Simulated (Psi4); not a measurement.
# B3LYP/3-21G (sweep point 2) run of BH2F (SMILES BF)

What is the vertical electron affinity of BH2F at B3LYP/3-21G (sweep point 2)? 

The calculation is run with Psi4 1.11.

## (1) Starting point

BH2F has 4 atoms, charge 0, and is taken as a singlet. SMILES: `BF`. The shape is that of a PBE0-D4/def2-TZVP optimisation.

Bond lengths: B1–F2 1.317 Å, B1–H3 1.197 Å, B1–H4 1.198 Å. Angles: F2–B1–H3 117.8°, F2–B1–H4 117.8°, H3–B1–H4 124.4°.

## (2) A single-point energy at B3LYP/3-21G (sweep point 2)

Contents of calc.inp:

```
memory 1600 MB

molecule {
  0 1
  B     -0.05158952    -0.00755890    -0.05820356
  F      2.00537736    -0.56068174     1.22813301
  H     -1.91334770    -1.22662123     0.35186700
  H      0.06462863     1.68110036    -1.56015789
  units au
  symmetry c1
}

set basis 3-21G
set puream true
set scf_type pk
set dft_radial_points 99
set dft_spherical_points 590

e = energy("b3lyp")
```

Started as:

```sh
$ psi4 -n 1 calc.inp calc.out
```

calc.out:

```text
Psi4 1.11 release

   => Loading Basis Set <=

    Name: 3-21G
    Role: ORBITAL
    Keyword: BASIS

         ---------------------------------------------------------
                                   SCF
                              RKS Reference
                        1 Threads,   1525 MiB Core
         ---------------------------------------------------------

  ==> Geometry <==

    Molecular point group: c1
    Full point group: C1

    Geometry (in Bohr), charge = 0, multiplicity = 1:

       Center              X                  Y                   Z               Mass
    ------------   -----------------  -----------------  -----------------  -----------------
         B           -1.165395785705     0.313370602412    -0.728777804508    11.009305360000
         F            0.891571094295    -0.239752237588     0.557558765492    18.998403162730
         H           -3.027153965705    -0.905691727588    -0.318707244508     1.007825032230
         H           -1.049177635705     2.002029862412    -2.230732134508     1.007825032230

  Running in c1 symmetry.

  Rotational constants: A =      7.45578  B =      1.07051  C =      0.93610 [cm^-1]
  Rotational constants: A = 223518.73960  B =  32093.00132  C =  28063.60607 [MHz]
  Nuclear repulsion =   27.175758523276198

  Charge       = 0
  Multiplicity = 1
  Electrons    = 16
  Nalpha       = 8
  Nbeta        = 8

  ==> Algorithm <==

  SCF Algorithm Type is PK.
  DIIS enabled.
  MOM disabled.
  Fractional occupation disabled.
  Guess Type is SAD.
  Energy threshold   = 1.00e-06
  Density threshold  = 1.00e-06
  Integral threshold = 1.00e-12

  ==> Primary Basis <==

  Basis Set: 3-21G
    Blend: 3-21G
    Number of shells: 14
    Number of basis functions: 22
    Number of Cartesian functions: 22
    Spherical Harmonics?: true
    Max angular momentum: 1

  ==> DFT Potential <==

   => LibXC <=

    Version 7.1.2

   => Composite Functional: B3LYP <=

    B3LYP Hyb-GGA Exchange-Correlation Functional

    Deriv               =              1
    GGA                 =           TRUE
    Meta                =          FALSE

    Exchange Hybrid     =           TRUE
    MP2 Hybrid          =          FALSE

   => Exchange Functionals <=

    0.0800   Slater exchange
    0.7200         Becke 88

   => Exact (HF) Exchange <=

    0.2000               HF

   => Correlation Functionals <=

    0.1900   Vosko, Wilk & Nusair (VWN5_RPA)
    0.8100   Lee, Yang & Parr

   => LibXC Density Thresholds  <==

    XC_HYB_GGA_XC_B3LYP:  1.00E-15

   => Molecular Quadrature <=

    Radial Scheme          =       TREUTLER
    Pruning Scheme         =           NONE
    Nuclear Scheme         =       TREUTLER

    Blocking Scheme        =         OCTREE
    BS radius alpha        =              1
    Pruning alpha          =              1
    Radial Points          =             99
    Spherical Points       =            590
    Total Points           =         224029
    Total Blocks           =           1661
    Max Points             =            256
    Max Functions          =             22
    Weights Tolerance      =       1.00E-15

  ==> Integral Setup <==

  Using in-core PK algorithm.
   Calculation information:
      Number of atoms:                   4
      Number of AO shells:              14
      Number of primitives:             24
      Number of atomic orbitals:        22
      Number of basis functions:        22

      Integral cutoff                 1.00e-12
      Number of threads:                 1

  Performing in-core PK
  Using 64262 doubles for integral storage.
  We computed 5557 shell quartets total.
  Whereas there are 5565 unique shell quartets.

  ==> DiskJK: Disk-Based J/K Matrices <==

    J tasked:                  Yes
    K tasked:                  Yes
    wK tasked:                  No
    Memory [MiB]:             1018
    Schwarz Cutoff:          1E-12

  Cached 100.0% of DFT collocation blocks in 0.123 [GiB].

  Minimum eigenvalue in the overlap matrix is 4.5397923797E-02.
  Reciprocal condition number of the overlap matrix is 1.3737812086E-02.
    Using symmetric orthogonalization.

  ==> Pre-Iterations <==

  SCF Guess: Superposition of Atomic Densities via on-the-fly atomic UHF (no occupation information).

   -------------------------
    Irrep   Nso     Nmo
   -------------------------
     A         22      22
   -------------------------
    Total      22      22
   -------------------------

  ==> Iterations <==

                        Total Energy        Delta E     RMS |[F,P]|

   @RKS iter SAD:  -124.73928394456867   -1.24739e+02   0.00000e+00
   @RKS iter   1:  -125.22603987653780   -4.86756e-01   1.03760e-02 DIIS/ADIIS
   @RKS iter   2:  -125.22701958103102   -9.79704e-04   1.17637e-02 DIIS/ADIIS
   @RKS iter   3:  -125.24453707969980   -1.75175e-02   2.50107e-03 DIIS/ADIIS
   @RKS iter   4:  -125.24572409709393   -1.18702e-03   3.25073e-04 DIIS/ADIIS
   @RKS iter   5:  -125.24574655745158   -2.24604e-05   4.59405e-05 DIIS
   @RKS iter   6:  -125.24574690716973   -3.49718e-07   1.04357e-06 DIIS
   @RKS iter   7:  -125.24574690743722   -2.67491e-10   7.07485e-08 DIIS
  Energy and wave function converged.

  ==> Post-Iterations <==

   Electrons on quadrature grid:
      Ntotal   =   15.9999996734 ; deviation = -3.266e-07

    Orbital Energies [Eh]
    ---------------------

    Doubly Occupied:

       1A    -24.595964     2A     -6.779295     3A     -1.224909
       4A     -0.553914     5A     -0.477918     6A     -0.454072
       7A     -0.448387     8A     -0.325358

    Virtual:

       9A     -0.037245    10A      0.148046    11A      0.174954
      12A      0.274585    13A      0.379136    14A      0.431974
      15A      0.496734    16A      0.680537    17A      1.083987
      18A      1.134890    19A      1.845275    20A      1.995969
      21A      2.022443    22A      3.481830

    Final Occupation by Irrep:
              A
    DOCC [     8 ]
    NA   [     8 ]
    NB   [     8 ]

  @RKS Final Energy:  -125.24574690743722

   => Energetics <=

    Nuclear Repulsion Energy =             27.1757585232761976
    One-Electron Energy =                -226.2877580097324710
    Two-Electron Energy =                  86.1683942916322394
    DFT Exchange-Correlation Energy =     -12.3021417126131833
    Empirical Dispersion Energy =           0.0000000000000000
    VV10 Nonlocal Energy =                  0.0000000000000000
    Total Energy =                       -125.2457469074372227

Computation Completed

Properties will be evaluated at   0.000000,   0.000000,   0.000000 [a0]

Properties computed using the SCF density matrix

 Multipole Moments:

 ------------------------------------------------------------------------------------
     Multipole            Electronic (a.u.)      Nuclear  (a.u.)        Total (a.u.)
 ------------------------------------------------------------------------------------

 L = 1.  Multiply by 2.5417464519 to convert [e a0] to [Debye]
 Dipole X            :          1.7309756           -1.8791707           -0.1481950
 Dipole Y            :         -0.4656391            0.5054210            0.0397819
 Dipole Z            :          1.0827048           -1.1752995           -0.0925947
 Magnitude           :                                                    0.1792154

 ------------------------------------------------------------------------------------

	total time  =          3 seconds =       0.05 minutes

    Psi4 run time: 0:00:03.76
```

Wall time 5.7 s (1 thread of AMD EPYC 7R43 (Zen 3), shared host); peak memory 0.33 GiB.

## (3) The doublet anion at the same level

Contents of job.inp:

```
memory 1600 mb

molecule {
  -1 2
  B     -0.05158952    -0.00755890    -0.05820356
  F      2.00537736    -0.56068174     1.22813301
  H     -1.91334770    -1.22662123     0.35186700
  H      0.06462863     1.68110036    -1.56015789
  units bohr
  symmetry c1
}

set reference uks
set puream true
set scf_type pk
set dft_radial_points 99
set dft_spherical_points 590
set maxiter 150

result, w = energy('b3lyp/3-21G', return_wfn=True)
print_variables()
```

Started as:

```sh
$ psi4 -n 1 job.inp job.out
```

job.out:

```text
[...]
  Running in c1 symmetry.
[...]
  Nuclear repulsion =   27.175758523276198
[...]
  Multiplicity = 2
[...]
  Nalpha       = 9
  Nbeta        = 8
[...]
    Number of basis functions: 22
[...]
   @UKS iter   1:  -125.07296319181556   -3.33679e-01   1.93846e-02 ADIIS/DIIS
[...]
   @UKS iter   8:  -125.17282663868438   -1.11410e-09   1.45206e-07 DIIS
[...]
   @S^2 Observed:                7.526008431E-01
[...]
    Orbital Energies [Eh]
    ---------------------
    Alpha Occupied:
       1A    -24.250468     2A     -6.404969     3A     -0.896216
       4A     -0.240076     5A     -0.160955     6A     -0.146474
       7A     -0.135803     8A     -0.015618     9A      0.186337
    Alpha Virtual:
      10A      0.421634    11A      0.441180    12A      0.544927
      13A      0.672280    14A      0.714027    15A      0.796162
      16A      1.003149    17A      1.375676    18A      1.428040
      19A      2.151885    20A      2.299914    21A      2.319295
      22A      3.804807
[...]
  @UKS Final Energy:  -125.17282663868438
   => Energetics <=
    Nuclear Repulsion Energy =             27.1757585232761976
    One-Electron Energy =                -231.4511205173394899
    Two-Electron Energy =                  91.6672421808995921
    DFT Exchange-Correlation Energy =     -12.5647068255206715
    Empirical Dispersion Energy =           0.0000000000000000
    VV10 Nonlocal Energy =                  0.0000000000000000
    Total Energy =                       -125.1728266386843842
[...]
 Multipole Moments:
 ------------------------------------------------------------------------------------
     Multipole            Electronic (a.u.)      Nuclear  (a.u.)        Total (a.u.)
 ------------------------------------------------------------------------------------
 L = 1.  Multiply by 2.5417464519 to convert [e a0] to [Debye]
 Dipole X            :          2.8936201           -1.8791707            1.0144494
 Dipole Y            :         -0.7783226            0.5054210           -0.2729016
 Dipole Z            :          1.8097764           -1.1752995            0.6344769
 Magnitude           :                                                    1.2272505
[...]
```

It took 7.5 s on 1 thread of AMD EPYC 7R43 (Zen 3), shared host; peak memory 0.33 GiB.

## (4) Results

At B3LYP/3-21G (sweep point 2):

| quantity | value |
| --- | --- |
| singlet BH2F: total energy | -125.24575 Eh |
| singlet BH2F: dipole moment | 0.46 D |
| singlet BH2F: HOMO energy | -8.85 eV |
| singlet BH2F: LUMO energy | -1.01 eV |
| singlet BH2F: HOMO–LUMO gap | 7.84 eV |
| doublet anion: total energy | -125.17283 Eh |
| doublet anion: HOMO energy (highest over α and β) | 5.07 eV |
| doublet anion: LUMO energy (lowest over α and β) | 8.31 eV |
| doublet anion: ⟨S²⟩ | 0.753 |
| vertical electron affinity (to the doublet anion) | -1.984 eV |

What this shows: The anion lies 1.98 eV (46 kcal/mol) above the neutral: the electron isn't bound at this level, and such a value depends on the basis. Without diffuse functions anions come out too high. The HOMO (doublet anion) lies at positive energy, 5.07 eV; only total energies tell whether the electron is bound.
